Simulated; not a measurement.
Reactions of C2HClF2, SMILES `FC=C(F)Cl`.

Program: an electronic-structure code. Geometries: PBE0-D4/def2-TZVP. ΔE: electronic, gas phase. CBS: MP2 limit from def2 TZ/QZ plus the TZ coupled-cluster correction, frozen cores. This one scheme is used for every species, atoms too. Double bonds are as drawn, so ΔE can hold a change between cis and trans. No spin–orbit coupling; open shells (•) take unrestricted orbitals. Spin–orbit coupling would lower the free atoms: a little for C, Cl, F. Each species was taken in one conformer, which may not be the lowest.

(1) Order these by ΔE at CCSD(T)/CBS, lowest first. (Estimate.)
A. `F/C=C(\F)Cl` + `CC` → `CC/C=C(\F)Cl` + H–F
B. `F/C=C(\F)Cl` + H₂O → `O/C=C(/F)Cl` + H–F
C. `F/C=C(\F)Cl` → 2 C• + Cl• + 2 F• + H•
D. `F/C=C(\F)Cl` + H–F → `FC=C(F)F` + HCl

Largest T1 diagnostic: 0.013, for `FC=C(F)F`.

Results:

(1) A (-19.8 kcal/mol), B (-6.8 kcal/mol), D (+3.1 kcal/mol), C (+551.1 kcal/mol).

Wall-clock times of runs on species here: PBE0-D4/def2-TZVP vibrational analysis (7 runs), 0.8 s to 2.1 min each. They ran on 2 threads of Arm Neoverse V1 (where recorded). Some shared hosts; development build.
